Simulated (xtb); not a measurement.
# GFN1-xTB run of H3S+ (SMILES [SH3+])

Aim: the vertical singlet–triplet gap of H3S+ at GFN1-xTB, from 2 runs. 

The results are computed with xtb 6.7.1.

2 further runs of the same task are left out: 2 set aside as unsound or not needed.

## 1. The molecule

The species is H3S+ (4 atoms), meant as a singlet with charge +1. As SMILES, `[SH3+]`. Geometry: relaxed at GFN2-xTB.

Bond lengths: S1–H2 1.356 Å, S1–H3 1.355 Å, S1–H4 1.355 Å. Angles: H2–S1–H3 93.7°, H2–S1–H4 93.7°, H3–S1–H4 93.7°.

## 2. Energy and gradient at GFN1-xTB

File detailed.inp:

```
$chrg 1
$spin 0
$end
```

File coord:

```
$coord angs
     0.3016200    -0.1009100    -0.4459500  S
     0.8480200     0.2809200     0.7343500  H
    -0.4941500    -1.0379300     0.1250300  H
    -0.6555000     0.8579200    -0.4134400  H
$end
```

The run is started by

```sh
$ xtb coord --grad --gfn 1 --input detailed.inp > coord.out
```

What it wrote:

```text
* xtb version 6.7.1
   ID    Z sym.   atoms
    1   16 S      1
    2    1 H      2-4

           -------------------------------------------------
          |                Calculation Setup                |
           -------------------------------------------------

          program call               : xtb coord --grad --gfn 1 --input detailed.inp
          coordinate file            : coord
          omp threads                :                     1

           -------------------------------------------------
          |                 G F N 1 - x T B                 |
           -------------------------------------------------

      * Hamiltonian:
        H0-scaling (s, p, d)           1.850000    2.250000    2.000000
        zeta-weighting                 0.000000
      * Dispersion:
        s8                             2.400000
        a1                             0.630000
        a2                             5.000000
        s9                             0.000000
      * Repulsion:
        kExp                           1.500000
        rExp                           1.000000
      * Coulomb:
        alpha                          2.000000
        third order                    atomic
        anisotropic                    false
      * Halogen bond correction:
        rad-scale                      1.300000
        damping                        0.440000

          ...................................................
          :                      SETUP                      :
          :.................................................:
          :  # basis functions                  16          :
          :  # atomic orbitals                  15          :
          :  # shells                            9          :
          :  # electrons                         8          :
          :  # halogen bonds                     0          :
          :  max. iterations                   250          :
          :  Hamiltonian                  GFN1-xTB          :
          :  restarted?                      false          :
          :  GBSA solvation                  false          :
          :  PC potential                    false          :
          :  electronic temp.          300.0000000     K    :
          :  accuracy                    1.0000000          :
          :  -> integral cutoff          0.2500000E+02      :
          :  -> integral neglect         0.1000000E-07      :
          :  -> SCF convergence          0.1000000E-05 Eh   :
          :  -> wf. convergence          0.2000000E-04 e    :
          :  Broyden damping             0.4000000          :
          :  net charge                          1          :
          :  unpaired electrons                  0          :
          ...................................................

 iter      E             dE          RMSdq      gap      omega  full diag
   1     -4.8099313 -0.480993E+01  0.274E+00    8.79       0.0  T
   2     -4.8298193 -0.198880E-01  0.352E-01    8.94       1.0  T
   3     -4.8302608 -0.441552E-03  0.538E-02    8.92       1.0  T
   4     -4.8302600  0.854012E-06  0.184E-02    8.92       2.7  T
   5     -4.8302609 -0.968789E-06  0.161E-04    8.92     311.0  T
   6     -4.8302609 -0.901901E-10  0.195E-05    8.92    2564.1  T

   *** convergence criteria satisfied after 6 iterations ***

         #    Occupation            Energy/Eh            Energy/eV
      -------------------------------------------------------------
         1        2.0000           -1.2443630             -33.8608
         2        2.0000           -0.8702326             -23.6802
         3        2.0000           -0.8702225             -23.6800
         4        2.0000           -0.8412392             -22.8913 (HOMO)
         5                         -0.5135181             -13.9735 (LUMO)
         6                         -0.5135024             -13.9731
         7                         -0.4522090             -12.3052
         8                         -0.4117922             -11.2054
         9                         -0.4117922             -11.2054
       ...                                ...                  ...
        15                          0.1379904               3.7549
      -------------------------------------------------------------
                  HL-Gap            0.3277212 Eh            8.9177 eV
             Fermi-level           -0.6773786 Eh          -18.4324 eV

 SCC (total)                   0 d,  0 h,  0 min,  0.004 sec
 SCC setup                      ...        0 min,  0.000 sec (  2.948%)
 Dispersion                     ...        0 min,  0.000 sec (  1.151%)
 classical contributions        ...        0 min,  0.000 sec (  0.543%)
 integral evaluation            ...        0 min,  0.001 sec ( 26.380%)
 iterations                     ...        0 min,  0.001 sec ( 33.438%)
 molecular gradient             ...        0 min,  0.001 sec ( 30.848%)
 printout                       ...        0 min,  0.000 sec (  4.294%)

         :::::::::::::::::::::::::::::::::::::::::::::::::::::
         ::                     SUMMARY                     ::
         :::::::::::::::::::::::::::::::::::::::::::::::::::::
         :: total energy              -4.805895283542 Eh    ::
         :: gradient norm              0.037713609216 Eh/a0 ::
         :: HOMO-LUMO gap              8.917746760607 eV    ::
         ::.................................................::
         :: SCC energy                -4.830260941652 Eh    ::
         :: -> electrostatic           0.157758281129 Eh    ::
         :: repulsion energy           0.024861470970 Eh    ::
         :: dispersion energy         -0.000495812861 Eh    ::
         :: halogen bond corr.         0.000000000000 Eh    ::
         :: add. restraining           0.000000000000 Eh    ::
         :: total charge               1.000000000000 e     ::
         :::::::::::::::::::::::::::::::::::::::::::::::::::::

           -------------------------------------------------
          |                Property Printout                |
           -------------------------------------------------

    * Orbital Energies and Occupations

         #    Occupation            Energy/Eh            Energy/eV
      -------------------------------------------------------------
         1        2.0000           -1.2443630             -33.8608
         2        2.0000           -0.8702326             -23.6802
         3        2.0000           -0.8702225             -23.6800
         4        2.0000           -0.8412392             -22.8913 (HOMO)
         5                         -0.5135181             -13.9735 (LUMO)
         6                         -0.5135024             -13.9731
         7                         -0.4522090             -12.3052
         8                         -0.4117922             -11.2054
         9                         -0.4117922             -11.2054
        10                         -0.4115608             -11.1991
        11                         -0.3724788             -10.1357
        12                         -0.3724758             -10.1356
        13                         -0.1270820              -3.4581
        14                          0.1375445               3.7428
        15                          0.1379904               3.7549
      -------------------------------------------------------------
                  HL-Gap            0.3277212 Eh            8.9177 eV
             Fermi-level           -0.6773786 Eh          -18.4324 eV

  Mulliken/CM5 charges         n(s)   n(p)   n(d)
     1S     0.09915 -0.08929   1.930  3.981 -0.010
     2H     0.30029  0.36308   0.700  0.000  0.000
     3H     0.30028  0.36308   0.700  0.000  0.000
     4H     0.30028  0.36312   0.700  0.000  0.000

Wiberg/Mayer (AO) data.
largest (>0.10) Wiberg bond orders for each atom

 ---------------------------------------------------------------------------
     #   Z sym  total        # sym  WBO       # sym  WBO       # sym  WBO
 ---------------------------------------------------------------------------
     1  16 S    2.719 --     4 H    0.906     3 H    0.906     2 H    0.906
     2   1 H    0.909 --     1 S    0.906
     3   1 H    0.909 --     1 S    0.906
     4   1 H    0.909 --     1 S    0.906
 ---------------------------------------------------------------------------

Topologies differ in total number of bonds
Writing topology from bond orders to xtbtopo.mol

 dipole moment from electron density (au)
     X       Y       Z
  -0.1678   0.0562   0.2480  total (Debye):    0.774

           -------------------------------------------------
          | TOTAL ENERGY               -4.805895283542 Eh   |
          | GRADIENT NORM               0.037713609216 Eh/α |
          | HOMO-LUMO GAP               8.917746760607 eV   |
           -------------------------------------------------

------------------------------------------------------------------------
------------------------------------------------------------------------
 total:
 * wall-time:     0 d,  0 h,  0 min,  0.012 sec
 *  cpu-time:     0 d,  0 h,  0 min,  0.012 sec
 * ratio c/w:     1.000 speedup
 SCF:
 * wall-time:     0 d,  0 h,  0 min,  0.004 sec
 *  cpu-time:     0 d,  0 h,  0 min,  0.004 sec
 * ratio c/w:     1.000 speedup
```

Standard error:

```text
normal termination of xtb
```

Run time: 0.044 s. Hardware: 1 thread of Intel Xeon Platinum 8488C (Sapphire Rapids), shared host.

## 3. The triplet, same level

File geom.xyz:

```xyz
4

S      0.301620    -0.100910    -0.445950
H      0.848020     0.280920     0.734350
H     -0.494150    -1.037930     0.125030
H     -0.655500     0.857920    -0.413440
```

The run is started by

```sh
$ xtb geom.xyz --gfn 1 --chrg 1 --uhf 2 --json --grad -P 1 > geom.out 2> xtb.err
```

What it wrote:

```text
* xtb version 6.7.1
   ID    Z sym.   atoms
    1   16 S      1
    2    1 H      2-4

           -------------------------------------------------
          |                Calculation Setup                |
           -------------------------------------------------

          program call               : xtb geom.xyz --gfn 1 --chrg 1 --uhf 2 --json --grad -P 1
          coordinate file            : geom.xyz
          omp threads                :                     1

           -------------------------------------------------
          |                 G F N 1 - x T B                 |
           -------------------------------------------------

      * Hamiltonian:
        H0-scaling (s, p, d)           1.850000    2.250000    2.000000
        zeta-weighting                 0.000000
      * Dispersion:
        s8                             2.400000
        a1                             0.630000
        a2                             5.000000
        s9                             0.000000
      * Repulsion:
        kExp                           1.500000
        rExp                           1.000000
      * Coulomb:
        alpha                          2.000000
        third order                    atomic
        anisotropic                    false
      * Halogen bond correction:
        rad-scale                      1.300000
        damping                        0.440000

          ...................................................
          :                      SETUP                      :
          :.................................................:
          :  # basis functions                  16          :
          :  # atomic orbitals                  15          :
          :  # shells                            9          :
          :  # electrons                         8          :
          :  # halogen bonds                     0          :
          :  max. iterations                   250          :
          :  Hamiltonian                  GFN1-xTB          :
          :  restarted?                      false          :
          :  GBSA solvation                  false          :
          :  PC potential                    false          :
          :  electronic temp.          300.0000000     K    :
          :  accuracy                    1.0000000          :
          :  -> integral cutoff          0.2500000E+02      :
          :  -> integral neglect         0.1000000E-07      :
          :  -> SCF convergence          0.1000000E-05 Eh   :
          :  -> wf. convergence          0.2000000E-04 e    :
          :  Broyden damping             0.4000000          :
          :  net charge                          1          :
          :  unpaired electrons                  2          :
          ...................................................

 iter      E             dE          RMSdq      gap      omega  full diag
   1     -4.4739347 -0.447393E+01  0.360E+00    0.00       0.0  T
   2     -4.5023121 -0.283774E-01  0.254E+00    0.00       1.0  T
   3     -4.5026764 -0.364341E-03  0.144E+00    0.00       1.0  T
   4     -4.5026772 -0.816784E-06  0.152E-02    0.00       3.3  T
   5     -4.5026780 -0.737448E-06  0.185E-03    0.00      27.0  T
   6     -4.5026780 -0.553298E-09  0.866E-04    0.00      57.7  T
   7     -4.5026780 -0.230306E-09  0.752E-05    0.00     665.1  T
   8     -4.5026780 -0.335589E-10  0.192E-07    0.00  100000.0  T

   *** convergence criteria satisfied after 8 iterations ***

         #    Occupation            Energy/Eh            Energy/eV
      -------------------------------------------------------------
         1        2.0000           -1.2260801             -33.3633
         2        2.0000           -0.8587672             -23.3682
         3        2.0000           -0.8587471             -23.3677
         4        1.0000           -0.8285114             -22.5449
         5        0.5014           -0.4984571             -13.5637 (HOMO)
         6        0.4986           -0.4984465             -13.5634 (LUMO)
         7                         -0.4456915             -12.1279
         8                         -0.3930075             -10.6943
         9                         -0.3928347             -10.6896
        10                         -0.3928347             -10.6896
       ...                                ...                  ...
        15                          0.1507915               4.1032
      -------------------------------------------------------------
                  HL-Gap            0.0000106 Eh            0.0003 eV
             Fermi-level           -0.6708784 Eh          -18.2555 eV

 transition dipole moment (au) for excitation:           4           5
     X       Y       Z
  -0.5003  -0.5816  -0.2069  total (au/Debye):    0.795   2.020
 dE (eV)             :    8.981
 oscillator strength :  0.19646E+00

 SCC (total)                   0 d,  0 h,  0 min,  0.005 sec
 SCC setup                      ...        0 min,  0.000 sec (  2.579%)
 Dispersion                     ...        0 min,  0.000 sec (  1.018%)
 classical contributions        ...        0 min,  0.000 sec (  0.468%)
 integral evaluation            ...        0 min,  0.001 sec ( 18.059%)
 iterations                     ...        0 min,  0.002 sec ( 32.487%)
 molecular gradient             ...        0 min,  0.001 sec ( 22.910%)
 printout                       ...        0 min,  0.001 sec ( 22.079%)

         :::::::::::::::::::::::::::::::::::::::::::::::::::::
         ::                     SUMMARY                     ::
         :::::::::::::::::::::::::::::::::::::::::::::::::::::
         :: total energy              -4.478312311097 Eh    ::
         :: gradient norm              0.029883718228 Eh/a0 ::
         :: HOMO-LUMO gap              0.000288454585 eV    ::
         ::.................................................::
         :: SCC energy                -4.502677969207 Eh    ::
         :: -> electrostatic           0.151887698145 Eh    ::
         :: repulsion energy           0.024861470970 Eh    ::
         :: dispersion energy         -0.000495812861 Eh    ::
         :: halogen bond corr.         0.000000000000 Eh    ::
         :: add. restraining           0.000000000000 Eh    ::
         :: total charge               1.000000000000 e     ::
         :::::::::::::::::::::::::::::::::::::::::::::::::::::

           -------------------------------------------------
          |                Property Printout                |
           -------------------------------------------------

    * Orbital Energies and Occupations

         #    Occupation            Energy/Eh            Energy/eV
      -------------------------------------------------------------
         1        2.0000           -1.2260801             -33.3633
         2        2.0000           -0.8587672             -23.3682
         3        2.0000           -0.8587471             -23.3677
         4        1.0000           -0.8285114             -22.5449
         5        0.5014           -0.4984571             -13.5637 (HOMO)
         6        0.4986           -0.4984465             -13.5634 (LUMO)
         7                         -0.4456915             -12.1279
         8                         -0.3930075             -10.6943
         9                         -0.3928347             -10.6896
        10                         -0.3928347             -10.6896
        11                         -0.3670306              -9.9874
        12                         -0.3670070              -9.9868
        13                         -0.1194123              -3.2494
        14                          0.1503563               4.0914
        15                          0.1507915               4.1032
      -------------------------------------------------------------
                  HL-Gap            0.0000106 Eh            0.0003 eV
             Fermi-level           -0.6708784 Eh          -18.2555 eV

  Mulliken/CM5 charges         n(s)   n(p)   n(d)
     1S     0.14495 -0.04349   1.910  3.377  0.568
     2H     0.28499  0.34778   0.715  0.000  0.000
     3H     0.28494  0.34774   0.715  0.000  0.000
     4H     0.28512  0.34797   0.715  0.000  0.000

Wiberg/Mayer (AO) data.
largest (>0.10) Wiberg bond orders for each atom

 ---------------------------------------------------------------------------
     #   Z sym  total        # sym  WBO       # sym  WBO       # sym  WBO
 ---------------------------------------------------------------------------
     1  16 S    2.260 --     4 H    0.753     3 H    0.753     2 H    0.753
     2   1 H    0.816 --     1 S    0.753
     3   1 H    0.816 --     1 S    0.753
     4   1 H    0.816 --     1 S    0.753
 ---------------------------------------------------------------------------

Topologies differ in total number of bonds
Writing topology from bond orders to xtbtopo.mol

 dipole moment from electron density (au)
     X       Y       Z
  -0.2667   0.0891   0.3944  total (Debye):    1.231

           -------------------------------------------------
          | TOTAL ENERGY               -4.478312311097 Eh   |
          | GRADIENT NORM               0.029883718228 Eh/α |
          | HOMO-LUMO GAP               0.000288454585 eV   |
           -------------------------------------------------

------------------------------------------------------------------------
------------------------------------------------------------------------
 total:
 * wall-time:     0 d,  0 h,  0 min,  0.014 sec
 *  cpu-time:     0 d,  0 h,  0 min,  0.014 sec
 * ratio c/w:     0.995 speedup
 SCF:
 * wall-time:     0 d,  0 h,  0 min,  0.005 sec
 *  cpu-time:     0 d,  0 h,  0 min,  0.005 sec
 * ratio c/w:     0.986 speedup
```

Standard error:

```text
normal termination of xtb
```

It took 0.052 s on 1 thread of Intel Xeon Platinum 8488C (Sapphire Rapids), shared host.

## 4. Results

At GFN1-xTB:

| quantity | value |
| --- | --- |
| singlet: total energy | -4.80590 Eh |
| singlet: HOMO energy | -22.89 eV |
| singlet: LUMO energy | -13.97 eV |
| singlet: HOMO–LUMO gap | 8.92 eV |
| singlet: dispersion energy | -1.30 kJ/mol |
| singlet: largest force on an atom | 1.525 eV/Å |
| triplet: total energy | -4.47831 Eh |
| triplet: HOMO energy (partly filled) | -13.56 eV |
| triplet: LUMO energy | -13.56 eV |
| triplet: dispersion energy | -1.30 kJ/mol |
| triplet: largest force on an atom | 0.778 eV/Å |
| vertical energy of the triplet above the singlet | 8.914 eV |

The method runs without spin polarisation, so open shells lack the exchange term that lowers high spin: such gaps come out too high and can have the wrong sign. The largest force (singlet) is 1.53 eV/Å: the shape isn't a stationary point for this species at this level. At this shape the triplet lies 8.91 eV (206 kcal/mol) above the singlet. Mulliken charges (triplet) run from +0.14 on S1 to +0.29 on H4.
